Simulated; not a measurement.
Job for the program: U-CCSD(T)/cc-pVTZ on CF4 (SMILES FC(F)(F)F), a point of a bond scan (R = 1.459 Å).

Input:
```yaml
crystal:
  periodic: [false, false, false]
  atoms:
    - {symbol: F, position_ang: [-0.05596773, -1.13923027, -0.90919420]}
    - {symbol: C, position_ang: [0.00000000, 0.00000000, -0.00000000]}
    - {symbol: F, position_ang: [-0.13658898, 1.12376048, -0.69055263]}
    - {symbol: F, position_ang: [-0.97996452, -0.09483379, 0.88827541]}
    - {symbol: F, position_ang: [1.16743325, 0.00673719, 0.62881741]}
basis:
  gaussian:
    orbitals: cc-pVTZ
correlation: {method: ccsd_t, electrons: outside_noble_gas}
scf: {omitted_lower_state_checks: [cluster_reference]}
magnetization: {spin_polarized: true, initial_magnetization: 0}
```

The head of its log:

```
WARN dft: RAYON_NUM_THREADS=2 ignored (pool sized by the plan → 2); use --threads N
Functional definition: HF
these checks for a lower state are left out or cut short: cluster_reference
integrals: 0.58 GiB planned
956 factors; integrals over basis functions are off by at most 8.8e-4 eV
mean field: 0.60 GiB planned
mean field evaluation 1: about -11854.1664 eV, gradient 3.6e1 eV
mean field evaluation 2: about -11854.1743 eV, gradient 3.6e1 eV
mean field evaluation 4: about -11858.4974 eV, gradient 2.2e0 eV
mean field evaluation 8: about -11858.5301 eV, gradient 2.4e-4 eV
mean field -11858.53010573 eV, -435.7929433851 hartree, gradient 1.6e-6 eV, S^2 0.000000; 0 other end points of the search recorded, 0 dependent functions left out
5 core orbitals not correlated
reference -11858.53010573 eV, -435.7929433851 hartree; 16, 16 occupied and 129, 129 virtual orbitals, 956 factors
```

**Question.** Predict the final total energy.

**Answer.** -436.9885 hartree (reference determinant -435.7929, T1 diagnostic 0.012).
